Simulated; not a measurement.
hcp Tl, treated with PBE (PAW).

Run with plane-wave cutoff 500 eV, 18×18×1 k mesh (along the axes of the cell as run), Fermi–Dirac smearing 0.1 eV, scalar-relativistic PAW data made under PBE.

Q: What does this level give for the surface energy of the (0001) face and work function of the (0001) face?

A: 
- surface energy of the (0001) face = 0.28 J/m²
- work function of the (0001) face = 3.60 eV

The slab of 6 atoms is relaxed and unreconstructed.

Spin–orbit coupling is not included; it can shift volumes and moduli of such heavy elements.

Computed values are for the static lattice.

The result took about 100 core-seconds (a rough figure).
